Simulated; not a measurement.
A made-up structure of C$_{2}$H$_{4}$ClF, singlet:

F1  (-1.335, 0.524, 1.020)
C2  (-0.135, 0.675, 0.365)
C3  (0.292, -0.616, -0.271)
Cl4  (-0.767, -1.082, -1.621)
H5  (-1.278, -1.692, -2.687)
H6  (0.619, 0.976, 1.102)
H7  (0.271, -1.428, 0.455)
H8  (1.303, -0.514, -0.668)
(Å)

It is relaxed with PBE-D4/def2-SVP and then PBE0-D4/def2-TZVP. Atoms count as bonded within 1.22 times the sum of their covalent radii (H–H: 0.88 Å). The end point is not checked to be a true minimum.

Task: Does its bonding change? (Judge from chemistry; the calculation decides.)

Result: Computed: Yes. Formed: none; broken: C3–Cl4.

Where it ends: The first stage lowers the energy by 4.79 eV in 71 steps. It ends as a complex of C₂H₃F (C=CF) + HCl:
```xyz
8
angstrom
F -0.2054 1.3660 0.6199
C -0.4698 0.0627 0.5782
C 0.4540 -0.8349 0.2871
Cl -0.6329 -0.6173 -3.1066
H -0.3336 -0.5504 -1.8521
H -1.5089 -0.1523 0.8040
H 1.4778 -0.5473 0.0833
H 0.1884 -1.8831 0.2815
```

For scale, one of the runs: PBE0-D4/def2-TZVP relaxation, 154 basis functions, launched by `dft run in.yaml --threads 2 --pin off --events-out ev --progress --plain --max-ram 4352MiB`. The run took about 42 s on 2 CPU threads of an Arm Neoverse V2 (shared host).
